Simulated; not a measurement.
CuCl (zinc blende, space group No. 216), PBE (plane waves, PAW), all energies at zero smearing, with the estimated change up to a 700 eV cutoff added, with one set of potentials and settings (totals compare only within such a set). Cell of 2 atoms (1 Cu, 1 Cl): -7705.435 eV.

| element | reference phase | E (eV/atom) |
|---|---|---|
| Cu | Fm-3m, 1 atoms in the cell | -6625.1757 |
| Cl | Cmce, 4 atoms in the cell | -1079.4982 |

Formation energy per atom, worked out: (-7705.435 − 1×(-6625.1757) − 1×(-1079.4982))/2 = -0.381 eV/atom (-37 kJ per mol of atoms), at 0 K, without zero-point energy or fitted corrections.

Measured, for comparison: ΔH_f (eV/atom) -0.71 [room temperature; 298 K; as given in CRC Handbook of Chemistry and Physics, Standard Thermodynamic Properties of Chemical Substances] against -0.38. The calculation is for a static lattice.

Space group F-43m (zinc blende). The PBE relaxation kept the symmetry of its start; phonons on a q-mesh show no instability. The run is not spin-polarised. The references are the lowest solids computed at this level, not always the standard phases (solids in place of the gases).

Potentials: the later of the program's two PAW sets.
